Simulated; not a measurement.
Input file:

```yaml
crystal:
  periodic: [false, false, false]
  atoms:
    - {symbol: C, position_ang: [0.000000, 0.000000, 0.644474]}
    - {symbol: Li, position_ang: [0.000000, 0.000000, -1.495526]}
    - {symbol: H, position_ang: [0.000000, 0.876160, 1.309529]}
    - {symbol: H, position_ang: [0.000000, -0.876160, 1.309529]}
basis:
  gaussian: {orbitals: 6-31G}
magnetization: {spin_polarized: true, initial_magnetization: 1}
hamiltonian: {xc: {name: PBE}}
correlation: {method: ccsd_t, electrons: all}
```

```sh
$ dft run in.yaml --threads 1 --pin off --events-out ev --progress --plain --max-ram 2393MiB
```

Output:

```
317 factors; integrals over basis functions are off by at most 2.7e-4 eV
mean field evaluation 1: about -1262.9784 eV, gradient 3.1e1 eV
mean field evaluation 2: about -1262.9713 eV, gradient 3.1e1 eV
mean field evaluation 4: about -1267.5395 eV, gradient 1.3e1 eV
mean field evaluation 8: about -1268.8206 eV, gradient 1.6e-2 eV
mean field evaluation 16: about -1268.8206 eV, gradient 4.6e-6 eV
mean field evaluation 32: about -1266.2057 eV, gradient 4.3e-1 eV
mean field evaluation 64: about -1237.3725 eV, gradient 1.6e1 eV
mean field -1268.82057385 eV, -46.6282960517 hartree, gradient 4.6e-6 eV, S^2 0.753760; 5 other end points of the search recorded, 0 dependent functions left out
reference -1261.79346381 eV, -46.3700545206 hartree; 6, 5 occupied and 16, 17 virtual orbitals, 317 factors
second order -2.39337529 eV of doubles, -0.13933469 eV of singles
cycle   1  -2.73017013 eV  change   -2.0e-1 eV  update   4.9e-2
cycle   2  -2.83014283 eV  change   -1.0e-1 eV  update   2.0e-2
cycle   3  -2.87940558 eV  change   -4.9e-2 eV  update   1.1e-2
cycle   4  -2.88590107 eV  change   -6.5e-3 eV  update   5.4e-3
cycle   5  -2.88641400 eV  change   -5.1e-4 eV  update   3.2e-3
cycle   6  -2.88721539 eV  change   -8.0e-4 eV  update   1.8e-3
cycle   7  -2.88761672 eV  change   -4.0e-4 eV  update   9.4e-4
cycle   8  -2.88772588 eV  change   -1.1e-4 eV  update   4.9e-4
cycle   9  -2.88776272 eV  change   -3.7e-5 eV  update   2.3e-4
cycle  10  -2.88777483 eV  change   -1.2e-5 eV  update   9.9e-5
cycle  11  -2.88779179 eV  change   -1.7e-5 eV  update   3.8e-5
cycle  12  -2.88779833 eV  change   -6.5e-6 eV  update   1.7e-5
cycle  13  -2.88779798 eV  change    3.5e-7 eV  update   6.2e-6
perturbative correction -0.06566832 eV, -0.0024132664 hartree
Total energy: -1264.74693012 eV, -46.4785924055 hartree
```

Ran on 1 thread of AMD EPYC 7B13, shared host: 1.8 s wall, 0.1 GiB peak host memory.
